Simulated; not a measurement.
Cubic perovskite BaSnO3 was calculated with r²SCAN0 (plane waves, PAW).

Input:

Input:
```yaml
crystal:
  lattice:
    - [4.116, 0.0, 0.0]
    - [0.0, 4.116, 0.0]
    - [0.0, 0.0, 4.116]
  atoms:
    - { symbol: Ba, position: [0.0, 0.0, 0.0] }
    - { symbol: Sn, position: [0.5, 0.5, 0.5] }
    - { symbol: O, position: [0.5, 0.0, 0.5] }
    - { symbol: O, position: [0.0, 0.5, 0.5] }
    - { symbol: O, position: [0.5, 0.5, 0.0] }
basis:
  ecutwfc: 520
  ecutrho_ratio: 4
  xc_grid: 3
kpoints:
  mp_grid: { grid: [6, 6, 6] }
hamiltonian:
  xc: r2scan0
  dispersion: none
  pseudopotentials: { kind: paw }
scf:
  occupations: { method: fermi_dirac, width: 0.01 }
  convergence: { dr2_threshold: 0.0000000005 }
output:
  forces: true
  stress: true
  eigenvalues: true
```

Task: How many irreducible k-points, plane waves at Γ does the program set up, and what pressure does the run end with?

Result: 20 irreducible k-points, 1863 plane waves at Γ; P = -1.93 GPa, so the cell is stretched and would shrink at this level.

From the output:

```
WARN output.stress: scf.exx.energy_threshold = 1e-6 eV is looser than the 5e-8 eV advised for a stress under a hybrid functional (1e-8 eV for each atom of the …
Crystal: 5 atoms, lattice volume = 69.731 Å³
Basis set: ecut = 520 eV, 1863 PW (Γ), exchange–correlation on 96×96×96 points (27 copies of the dense FFT grid, shifted against one another)
Bands: 26, of which v1, the nominal top of the filled ones, is band 21 counted from 1 (20 counted from 0)
Symmetry: 48 space group operations
Space group: Pm-3m (ITA 221), of the structure as read, at distance tolerance 4.1e-5 Å
k-points: 20 of 216
Functional: x = r2scan, c = r2scan; τ floored in thin density (d = 2e-4 eV/Å³), warm-up for x = 0.75 r2scan + 0.25 exact, c = r2scan; τ floored in thin density (d = 2e-4 eV/Å³)
SCF iter   1: F=—  HF=-13713.227684 eV  |F-HF|=—  |Δ(HF+E_count)|=         —  Δρ=9.76e-3  dr2=6.49e-2  dr2_τ=1.94e-1
SCF iter   2: F=—  HF=-13713.364145 eV  |F-HF|=—  |Δ(HF+E_count)|=   1.36e-1  Δρ=5.94e-3  dr2=8.52e-3  dr2_τ=2.65e-3
  ...
Crystal: 5 atoms, lattice volume = 69.731 Å³
Initial density: handed on by an earlier stage of this run
Functional: x = 0.75 r2scan + 0.25 exact, c = r2scan; τ floored in thin density (d = 2e-4 eV/Å³)
Crystal: 5 atoms, lattice volume = 69.731 Å³
SCF iter   4: F=—  HF=-13712.190387 eV  |F-HF|=—  |Δ(HF+E_count)|=   1.30e-7  Δρ=3.78e-6  dr2=9.80e-9  dr2_τ=8.78e-10
SCF iter   5: F=-13712.190387 eV  HF=-13712.190387 eV  |F-HF|=4.91e-11  |Δ(HF+E_count)|=   2.10e-9  Δρ=6.31e-7  dr2=4.08e-10  dr2_τ=1.42e-11
SCF 3 converged in 5 iterations: F = -13712.190387 eV  dr2 = 4.08e-10
Free energy (F): -13712.190386 eV
Internal energy: -13712.190386 eV  (E = F + TS)
E sigma→0 (E₀):  -13712.190386 eV
Fermi energy:    10.389199 eV
--- Forces (eV/Å), atoms counted from 1 ---
  atom   1  Ba    -0.00000000     0.00000000     0.00000000
  atom   2  Sn     0.00000000    -0.00000000    -0.00000000
  atom   3  O      0.00000000    -0.00000000     0.00000000
  atom   4  O      0.00000000    -0.00000000     0.00000000
  atom   5  O      0.00000000    -0.00000000     0.00000000
--- Stress (GPa, compression-positive) ---
       -1.931972       0.000000       0.000000
        0.000000      -1.931972       0.000000
        0.000000       0.000000      -1.931972
  P = ⅓ Tr σ = -1.9320 GPa (-19.320 kbar)
```

The PAW data were made under PBE.

Note: cell and atoms aren't relaxed at this level (pressure -1.9 GPa).
